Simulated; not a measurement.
Debugging the interaction energy of a dimer with the counterpoise correction of N₂O, SMILES N#[N+][O-] (the Python package of the program (0.2.0)).

Script `run_dimer.py`:
```python
# -*- coding: utf-8 -*-
"""Interaction energy of two N2O molecules, with the counterpoise correction."""

import dft as az

FIRST = [
    ("N", (-0.5043, 0.9869, -0.1655)),
    ("N", (-0.0067, 0.0131, -0.0022)),
    ("O", (0.511, -1.0, 0.1677)),
]
SECOND = [
    ("N", (-0.3144, -1.1953, -4.7388)),
    ("N", (-0.3386, -0.3939, -3.9774)),
    ("O", (-0.3637, 0.4397, -3.1853)),
]

def energy(atoms, ghosts=()):
    molecule = az.Crystal.molecule()
    for symbol, xyz in atoms:
        molecule = molecule.atom(symbol, xyz)
    calc = (
        molecule.calculation()
        .basis(gaussian="cc-pVDZ")
        .functional("pbe")
    )
    deck = calc.input()
    if ghosts:
        deck = deck.set(az.key.basis.gaussian.ghost_atoms, [{"symbol": s, "position_ang": list(xyz)} for s, xyz in ghosts])
    return az.Session.from_dict(deck).execute().report["free_energy_ev"]

# monomers in their own basis and in the basis of the dimer
both = energy(FIRST + SECOND)
alone = energy(FIRST) + energy(SECOND)
ghosted = energy(FIRST, SECOND) + energy(SECOND, FIRST)
print(f"dimer {both:.6f} eV")
print(f"interaction, uncorrected   {(both - alone):8.3f} eV")
print(f"interaction, counterpoise  {(both - ghosted):8.3f} eV")
print(f"basis-set superposition    {(alone - ghosted):8.3f} eV")
```

```console
$ python run_dimer.py
Traceback (most recent call last):
  File "run_dimer.py", line 32, in <module>
    both = energy(FIRST + SECOND)
  File "run_dimer.py", line 29, in energy
    return az.Session.from_dict(deck).execute().report["free_energy_ev"]
           ^^^^^^^^^^^^^^^^^^^^^^^^^^^^^^^^^^
AttributeError: 'dft.Session' object has no attribute 'execute'
```

What is wrong, and how is it mended?

The fault: a session has to be planned before it's executed. Mended:

```diff
--- before
+++ after
@@ -28,3 +28,3 @@
         deck = deck.set(az.key.basis.gaussian.ghost_atoms, [{"symbol": s, "position_ang": list(xyz)} for s, xyz in ghosts])
-    return az.Session.from_dict(deck).execute().report["free_energy_ev"]
+    return az.Session.from_dict(deck).plan().execute().report["free_energy_ev"]
```

After the fix:

```console
$ python run_dimer.py
dimer -10041.002383 eV
interaction, uncorrected     -0.017 eV
interaction, counterpoise     0.011 eV
basis-set superposition       0.027 eV
```

What to keep in mind:
- Total energies depend on the basis set; only differences at equal settings carry meaning.
- The dimer is a generated trial pose of unrelaxed monomers, not a minimum, so the figure is no binding energy, and the basis set is small.
- This level lacks the dispersion part of the attraction (electrostatics and induction are there), which can decide the sign where the interaction is weak.
- Timing: 4 s on 1 thread of Arm Neoverse V2, with other jobs on the host, peak memory 0.17 GiB.
